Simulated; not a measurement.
## Band gap of rutile TiO₂ at several levels of theory

No measured value is used here.

| level (code) | value (eV) | cell (Å³/atom) |
|---|---|---|
| LDA | [?] | 10.40 |
| BLYP | 1.90 (direct) | 10.40 |
| PBE | 1.90 (direct) | 10.40 |
| PBEsol | 1.87 (direct) | 10.40 |
| PBE-D4 | 1.87 | 10.45 |
| r²SCAN | [?] | 10.40 |
| B3LYP (VWN-RPA form) | 3.67 (direct) | 10.40 |
| HSE06 | 3.40 (direct) | 10.40 |
| PBE0 | [?] | 10.40 |
| r²SCAN0 | 4.44 (direct) | 10.40 |
| Hartree–Fock | 12.50 (indirect) | 10.40 |

Task: Some entries are withheld; supply them.

Result: 
- LDA, value (eV): 1.82 (direct)
- r²SCAN, value (eV): 2.23 (direct)
- PBE0, value (eV): 4.16 (direct)

Computed values are for a static lattice.  PBE-D4: the gap is read on the k mesh or supercell of the run alone and can be too large. Values are at the measured cell; PBE-D4 at the level's own equilibrium cell. Cutoffs and k meshes differ between the levels. The program's density-functional and Hartree–Fock values are scalar-relativistic unless marked +SOC, with PAW data made under PBE.
